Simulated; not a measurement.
Reaction: C3H3 (SMILES C(#[C])C, doublet) → C3H3 (SMILES [CH]1C=C1, doublet)
Each species at its own B3LYP-D3(BJ)/def2-TZVP minimum. For the 1-propynyl radical ([C]#CC) this geometry has a bent carbon chain, where its close-lying sigma and pi states can mix, so the differences between levels may partly reflect the geometry.

Wanted: isomerisation energy (0 K, harmonic B3LYP-D3(BJ) zero-point energies), in kJ/mol. Radicals and triplets start from unrestricted determinants; spin-orbit coupling is neglected. CBS(X,Y): correlation extrapolated as X^-3, Hartree-Fock from the larger set. A bracket is a step between two methods taken in the basis named. Functionals run without relativity, which enters their misses. Double hybrids freeze cores in their MP2 part. 'core' is core correlation in cc-pwCVTZ, 'X2C' scalar relativity in cc-pVTZ-DK, both at CCSD(T). The UHF reference of C3H3 ([C]#CC, doublet) is spin-contaminated (<S^2> up to 0.09 over the pure value in the sets run). The determinant of C3H3 ([C]#CC, doublet) is a saddle point of the SCF energy; a lower one exists, which strains HF and MP2.

CCSD(T)/CBS(cc-pVTZ,cc-pVQZ) + [CCSDT(Q) - CCSD(T)]/cc-pVDZ + core + X2C gives -37.3 kJ/mol.

How far off this value is PBE/def2-TZVPD, in which direction, and which of these levels come nearer: r2SCAN/def2-TZVPD, B3LYP/def2-TZVPD, wB97M-V/def2-TZVPD, B2PLYP/def2-TZVPD, CCSD(T)/CBS(cc-pVTZ,cc-pVQZ) + core + X2C?

PBE gives -57.3 kJ/mol, 20.0 kJ/mol below it. Differences of the others: r2SCAN/def2-TZVPD -16.3; B3LYP/def2-TZVPD -6.7; wB97M-V/def2-TZVPD -16.2; B2PLYP/def2-TZVPD -15.8; CCSD(T)/CBS(cc-pVTZ,cc-pVQZ) + core + X2C -2.3 kJ/mol. Nearer than PBE: r2SCAN/def2-TZVPD, B3LYP/def2-TZVPD, wB97M-V/def2-TZVPD, B2PLYP/def2-TZVPD, CCSD(T)/CBS(cc-pVTZ,cc-pVQZ) + core + X2C.
